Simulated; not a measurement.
**Structure relaxation of BaIn**

Method: DFT PBE, scalar-relativistic, plane waves, PAW. Cutoff 420 eV, Γ-centred k mesh, Gaussian smearing, no spin polarisation in the final step.

The start puts BaIn on the hexagonal BN structure type (P6_3/mmc, No. 194), with Ba in place of B, In in place of N, at a guessed volume.

```yaml
crystal:
  lattice:
    - [4.20594, 0.00000, 0.00000]
    - [-2.10297, 3.64245, 0.00000]
    - [0.00000, 0.00000, 11.18877]
  atoms:
    - { symbol: Ba, position: [0.33333, 0.66667, 0.25000] }
    - { symbol: Ba, position: [0.66667, 0.33333, 0.75000] }
    - { symbol: In, position: [0.33333, 0.66667, 0.75000] }
    - { symbol: In, position: [0.66667, 0.33333, 0.25000] }
```

Cell and atoms relax at zero pressure; the relaxation can't lower the symmetry of the start. After a coarse first stage the cell is made exact in the group found at 0.06 Å.

Formation energies are uncorrected and refer to the elements' standard structures at the same level.

(1) Describe the relaxed structure.

(2) What are its volume, energy, density and gap?

Results:

(1) It keeps P6_3/mmc (No. 194), but not the shape of the type it started on. Conventional cell: a = 6.149 Å, c = 7.180 Å. Ba is coordinated by 5 In at 3.55–3.59 Å; In has 5 Ba at 3.55–3.59 Å.

```cif
data_structure
_symmetry_space_group_name_H-M 'P6_3/mmc'
_symmetry_Int_Tables_number 194
_cell_length_a 6.1487
_cell_length_b 6.1487
_cell_length_c 7.1801
_cell_angle_alpha 90.000
_cell_angle_beta 90.000
_cell_angle_gamma 120.000
_cell_volume 235.09
loop_
_atom_site_label
_atom_site_type_symbol
_atom_site_symmetry_multiplicity
_atom_site_Wyckoff_symbol
_atom_site_fract_x
_atom_site_fract_y
_atom_site_fract_z
_atom_site_occupancy
Ba1 Ba 2 c 0.33333 0.66667 0.25000 1
In1 In 2 d 0.33333 0.66667 0.75000 1
```

(2) The volume per atom is 58.77 Å³, the density is 3.56 g/cm³ and the energy over the elements is 0.20 eV/atom. The gap on the 12×12×8 mesh is 0 eV (a metal).

The final run used a 12×12×8 mesh on its 4-atom cell and 0.10 eV smearing. For metals, differences of a few meV/atom aren't resolved. A structure relaxed within its symmetry needn't be a true minimum. The steps took of the order of 6 core-minutes in all.